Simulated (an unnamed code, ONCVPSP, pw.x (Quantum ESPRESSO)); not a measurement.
# From atom to crystal: ONCV potential for curium

Cm, optimised norm-conserving Vanderbilt (ONCV), made with ONCVPSP 4.0.1.1 (patched build) (PBE, scalar-relativistic). Core [Xe] 4f14 5d10, reference 5f7 6s2 6p6 6d1 7s2. Waves: 6s+7s: rc 2.60 bohr, ncon 4, nbas 7, qcut 5.2 1/bohr, 2 projectors; 6p: rc 2.40 bohr, ncon 5, nbas 10, qcut 7.2 1/bohr, 2 projectors, debl 3.3 Ha; 6d: rc 3.60 bohr, ncon 4, nbas 8, qcut 5 1/bohr, 1 projector; 5f: rc 1.60 bohr, ncon 4, nbas 9, qcut 9.9 1/bohr, 2 projectors, debl 2 Ha. Local part: polynomial inside 1.45 bohr (lpopt 5, dvloc0 3 Ha). Core correction: Teter function fitted to the true core (icmod 2), fcfact 0.6.

Atomic tests: cutoffs needed: 42 Ha and 47 Ha (the cutoffs (Ha) at which the residual kinetic energy of the hardest occupied pseudo-wave falls to 1 and 0.1 mHa per electron); ghost test: no bound ghost flagged; GHOST(+) flagged for s at 37.7 eV, p at 198.8 eV; configuration tests: 1 of 4 tests not solved or not reliable.

Crystal test: bcc Cm in pw.x 7.5, no spin, 12³ k-points, Fermi–Dirac smearing 0.01 Ry, cutoffs 110/440 Ry. The reference is all-electron LAPW (unnamed code) with the same functional, mesh and smearing; V0 and B0 come from Birch–Murnaghan fits to the pressures at five volumes. Errors are pseudo minus all-electron; Δ is the rms difference of the E(V) curves that follow from these fits, minima aligned, over ±6 % about the mean V0. Mesh and smearing are coarse, so the numbers serve the comparison and aren't converged zero-temperature values; the lattice is a test structure that the element need not adopt. Spin polarisation and strong correlation are left out, which matters for this element.

The all-electron pressure does not pass through zero within these volumes, so pressures are compared.

**Question.** How far does the potential miss the all-electron equation of state?

**Answer.** mean pressure error (GPa): -0.32. The largest radius (3.60 bohr) exceeds half the bond length (3.20 bohr), so the spheres overlap, which is one possible source of error among others. The generator flags a localised state at positive energy (s at 38 eV). Atomic configuration tests: 1 of 4 tests not solved or not reliable.

```csv
V (Å³/atom),P all-electron (GPa),P pseudo (GPa)
28.474,-12.71,-13.04
29.224,-12.40,-12.73
29.973,-12.09,-12.40
30.722,-11.78,-12.10
31.472,-11.48,-11.77
```

**Question.** At the middle volume, how do free energy and pressure move when the wave cutoff is lowered (ecutrho kept at four times it)?

**Answer.**

| cutoff (Ry) | shift of F (meV/atom) | shift of P (GPa) |
| --- | --- | --- |
| 50 | +28339.4 | -470.24 |
| 66 | +4574.6 | -152.01 |
| 88 | +64.0 | -5.50 |

The run at the middle volume (72 k-points, 11 iterations) took about 3.1 min on one core of a shared host (Neoverse-N1, 64 threads, 124 GiB, load 55).
